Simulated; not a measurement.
Input file:

```yaml
crystal:
  periodic: [false, false, false]
  atoms:
    - {symbol: C, position_ang: [0.000000, -0.025393, 2.411996]}
    - {symbol: N, position_ang: [0.000000, 0.104738, 1.243296]}
    - {symbol: Ge, position_ang: [0.000000, -0.037454, -0.627336]}
    - {symbol: H, position_ang: [0.000000, 1.546360, -0.808140]}
basis:
  gaussian: {orbitals: STO-3G}
magnetization: {spin_polarized: true, initial_magnetization: 3}
correlation: {method: ccsdt, electrons: valence}
scf: {omitted_lower_state_checks: [cluster_reference]}
output: {forces: true}
```

```sh
$ dft run in.yaml --threads 1 --pin off --events-out ev --progress --plain --max-ram 2393MiB
```

Problem. One thing in this input was set wrong on purpose, beside settings that are merely unusual. What is the gravest fault, and what does the program do?

Solution. Multiplicity of wrong parity. How the run ends: refused.
```
Error: a molecule whose nuclei and cores have a total charge of 46 cannot have a net charge of 0 together with 3 unpaired electrons
```

Run time: the CCSDT/STO-3G run behind this (4 atoms in its input) lasted 0.03 s of wall time on one thread of Arm Neoverse V2. The host was shared with other jobs. The program was a development build.
